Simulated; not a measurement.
For hexagonal-diamond C (model structure), PBEsol (PAW) gives:

| Quantity | Result |
|---|---|
| equilibrium lattice constant a | 2.499 Å |
| lattice parameter c | 4.161 Å |

Question: What does r²SCAN+rVV10 (plane waves, PAW) give for the same quantities?

Answer: 
- lattice constant a: 2.501 Å (stays essentially unchanged)
- lattice parameter c: 4.166 Å (rises by 0.1 %)

Changes are worked out from the printed values.

Unless a cell is named, each level is at its own relaxed cell (PBEsol 5.63, r²SCAN+rVV10 5.64 Å³/atom).

The program's density-functional and Hartree–Fock values are scalar-relativistic unless marked +SOC, with PAW data made under PBE.

A model structure was made by putting elements into a prototype or built by hand; here it ended with the formula and space group of a phase in our tables.
